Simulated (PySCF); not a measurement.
Breaking a bond: SMILES FC(F)F, singlet. The C1–F5 bond (C1 also carries F, F, H; F5 carries nothing else) is varied alone, starting from the PBE0/def2-TZVP optimised geometry.

Computed with: RKS-PBE = restricted PBE/6-31G in PySCF 2.14.0; UKS-PBE = PySCF with unrestricted PBE/6-31G; RKS-M06-2X = restricted M06-2X/6-31G (PySCF); UCCSD(T) = CCSD(T) on UHF/6-31G, 4 core orbitals frozen in PySCF 2.14.0.

Energies relative to the lowest point of each curve near equilibrium, in kcal/mol; the last columns give the difference from UCCSD(T):

| R / Å | RKS-PBE | UKS-PBE | RKS-M06-2X | UCCSD(T) | RKS-PBE − UCCSD(T) | UKS-PBE − UCCSD(T) | RKS-M06-2X − UCCSD(T) |
|---|---|---|---|---|---|---|---|
| 1.07 | 88.1 | 88.1 | 83.5 | 93.3 | -5.2 | -5.2 | -9.8 |
| 1.14 | 46.8 | 46.8 | 42.6 | 50.1 | -3.3 | -3.3 | -7.5 |
| 1.19 | 27.6 | 27.6 | 23.9 | 29.8 | -2.2 | -2.2 | -5.9 |
| 1.27 | 9.3 | 9.3 | 6.7 | 10.2 | -0.9 | -0.9 | -3.5 |
| 1.30 | 5.4 | 5.4 | 3.3 | 5.9 | -0.6 | -0.6 | -2.6 |
| 1.33 | 2.6 | 2.6 | 1.2 | 2.9 | -0.3 | -0.3 | -1.8 |
| 1.37 | 0.6 | 0.6 | 0.0 | 0.7 | -0.1 | -0.1 | -0.7 |
| 1.41 | 0.0 | 0.0 | 0.4 | 0.0 | 0.0 | 0.0 | 0.4 |
| 1.46 | 0.9 | 0.9 | 2.5 | 0.9 | 0.0 | 0.0 | 1.6 |
| 1.55 | 5.6 | 5.6 | 9.7 | 5.9 | -0.3 | -0.3 | 3.8 |
| 1.66 | 14.7 | 14.7 | 22.0 | 15.6 | -0.9 | -0.9 | 6.4 |
| 1.80 | 28.5 | 28.5 | 39.9 | 30.7 | -2.3 | -2.3 | 9.2 |
| 2.01 | 49.7 | 49.7 | 67.1 | 53.7 | -4.0 | -4.0 | 13.3 |
| 2.17 | 64.5 | 64.5 | 86.0 | 69.1 | -4.6 | -4.6 | 16.9 |
| 2.42 | 83.9 | 83.8 | 111.4 | 88.1 | -4.2 | -4.3 | 23.3 |
| 2.69 | 99.9 | 97.1 | 133.2 | 98.4 | 1.5 | -1.3 | 34.8 |
| 2.94 | — | 104.4 | 148.9 | 101.6 | — | 2.8 | 47.3 |
| 3.26 | — | 110.0 | 163.9 | — | — | — | — |
| 3.59 | — | 113.4 | 174.9 | — | — | — | — |
| 4.02 | — | 115.7 | 184.1 | — | — | — | — |
| 4.67 | — | 117.0 | 191.5 | — | — | — | — |

RKS-PBE is furthest from UCCSD(T) at 1.07 (-5.2 kcal/mol, below); its mean absolute difference over the points is 1.9 kcal/mol.

UKS-PBE is furthest from UCCSD(T) at 1.07 (-5.2 kcal/mol, below); its mean absolute difference over the points is 1.9 kcal/mol.

RKS-M06-2X is furthest from UCCSD(T) at 2.94 (47.3 kcal/mol, above); its mean absolute difference over the points is 11.1 kcal/mol.

A dash means that the run gave no value there, or that the column was ended at a point which the program doubted or which failed a test of continuity chosen for this set; such a test can also cut sound points.

The restricted form behind RKS-PBE, RKS-M06-2X keeps the bonding electrons paired and can't separate into open-shell fragments. The unrestricted determinant behind UKS-PBE is spin-contaminated at 2.42 to 4.67 Å (<S²> up to 0.8, against 0.00 for a pure singlet). At the longest distance UKS-PBE, RKS-M06-2X leaves fractional charges on the fragments, a sign of delocalisation error or of the restricted form. The unrestricted determinant behind UCCSD(T) is spin-contaminated at 1.80 to 4.67 Å (<S²> up to 1.0, against 0.00 for a pure singlet).
